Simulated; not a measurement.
A geometry optimisation was started from the structure below. LiH, multiplicity 3.

```xyz
2

Li     0.3722     0.1020    -0.5640
H     -0.3722    -0.1020     0.5640
```
Charge 0, spin multiplicity 3.

Level of theory: PBE/def2-TZVP, unrestricted.

After 15 energy evaluations the energy has fallen by 30.7 kcal/mol and it ends as separated Li + H (closest contact Li1···H2 5.6 Å), SMILES [H].[Li]. Against the intended bonding: No longer counted as bonds: Li1–H2 (1.37 → 5.63 Å). The end point (C∞v): shallow minimum of a very loose contact (lowest mode 30 cm⁻¹).

Final geometry:
```xyz
2

Li     1.5322     0.4199    -2.3218
H     -1.5322    -0.4199     2.3218
```

At this level the state lies 52.6 kcal/mol above the end found at multiplicity 1. At the end point <S²> = 2.00. Which piece holds the spin is not read from the run. Distances between the pieces and their soft modes are only loosely converged. Bonds are judged by distance (1.2 times the sum of covalent radii, 1.32 for bridging hydrogen, 1.5 where pieces are held stiffly; atoms across a flat four-ring of two O, N, S or halogen bridges, and doubly bridged s-block atoms, are not joined).
